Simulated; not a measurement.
Isomers of C$_{4}$H$_{11}$N, relaxed with PBE0-D4/def2-TZVP; electronic energies, one conformer each and not always the lowest. Functionals use def2-TZVPP; CBS adds triple-zeta CCSD(T) − MP2 to the MP2 limit of def2-TZVPP and def2-QZVPP.

(1) Order them by energy at frozen-core CCSD(T)/CBS, lowest first. (An estimate is asked.)
A. `CC(C)CN`
B. `CC(C)(C)N`
C. `CCN(C)C`
D. `CNC(C)C`

(2) How do ωB97M-V, PBE-D4, B2PLYP, B3LYP-D4 place them (kcal/mol, against `CC(C)(C)N`)? (Estimate.)

## Answers

(1) B (0.0 kcal/mol), A (4.6 kcal/mol), D (10.9 kcal/mol), C (17.2 kcal/mol).

(2) The program gave:
```
   isomer  ωB97M-V  PBE-D4  B2PLYP  B3LYP-D4
`CCN(C)C`     16.5    14.7    15.2      14.5
`CNC(C)C`     10.3     9.1     9.4       8.9
`CC(C)CN`      4.3     3.4     3.8       3.7
```

B3LYP here is the variant with VWN-RPA as its local correlation; programs differ in this.

Wall times of runs on species here: CCSD(T)/def2-TZVPP single point (4 runs), 7.5 s to 16 min each. They ran on 2 to 4 threads (processor not recorded), plus one NVIDIA H100 GPU for one of the runs. Some shared GPUs; development build.
